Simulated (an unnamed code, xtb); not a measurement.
## Loss of CH4: C3H6O → C2H2O + CH4

Species: C3H6O (methoxyethene) `C=COC`, singlet; C2H2O (ethenone) `C=C=O`, singlet; CH4 (methane) `C`, singlet. 

Shapes, held fixed at every level: PBE0-D4/def2-TZVP. Flexible molecules stand in one conformer, not always the lowest. Programs: unnamed code, xtb 6.7.1. The zero-point and thermal change to 298 K, harmonic and unscaled (PBE0-D4/def2-TZVP), is -16.8 kJ/mol.

```json
{"level": "GFN0-xTB", "kind": "semi-empirical", "ΔH(298 K) (kJ/mol)": "-71.3", "less CCSD(T)/CBS estimate": "-58.2"}
{"level": "SPW92/def2-TZVPP", "kind": "LDA", "ΔH(298 K) (kJ/mol)": "+16.8", "less CCSD(T)/CBS estimate": "+29.9"}
{"level": "r2SCAN-D4/def2-TZVPP", "kind": "meta-GGA", "ΔH(298 K) (kJ/mol)": "-26.7", "less CCSD(T)/CBS estimate": "-13.6"}
{"level": "B3LYP-D4/def2-TZVPP", "kind": "global hybrid", "ΔH(298 K) (kJ/mol)": "-28.0", "less CCSD(T)/CBS estimate": "-14.9"}
{"level": "r2SCAN0-D4/def2-TZVPP", "kind": "global hybrid", "ΔH(298 K) (kJ/mol)": "-15.0", "less CCSD(T)/CBS estimate": "-1.9"}
{"level": "wB97M-V/def2-TZVPP", "kind": "range-separated hybrid", "ΔH(298 K) (kJ/mol)": "-20.2", "less CCSD(T)/CBS estimate": "-7.1"}
{"level": "CCSD(T)/def2-TZVPP", "kind": "coupled cluster or CI", "ΔH(298 K) (kJ/mol)": "-18.0", "less CCSD(T)/CBS estimate": "-4.9"}
{"level": "CCSD(T)/CBS estimate", "kind": "coupled cluster or CI", "ΔH(298 K) (kJ/mol)": "-13.1", "less CCSD(T)/CBS estimate": "0.0"}
```

The highest level, CCSD(T)/CBS estimate, gives ΔH(298 K) = -13.1 kJ/mol; the levels span -71.3 to +16.8. They disagree on the sign: 1 of 8 are positive. GFN0-xTB strays far from the other rows. The column of differences is taken from that level and isn't an error. No measured value is set beside it here. The CBS estimate extrapolates MP2 from def2-TZVPP and def2-QZVPP and adds CCSD(T) − MP2 in the triple-zeta set, cores frozen.

Timing: wall time on various AMD EPYC, Arm Neoverse and Intel Xeon processors (where recorded). For example: PBE0-D4/def2-TZVP vibrational analysis in the unnamed code (3 runs, 5 to 10 atoms), 1.7 s to 2.3 min each on 2 threads. Each time covers all that its run computed. Some hosts were shared with other jobs. The unnamed code was a development build.
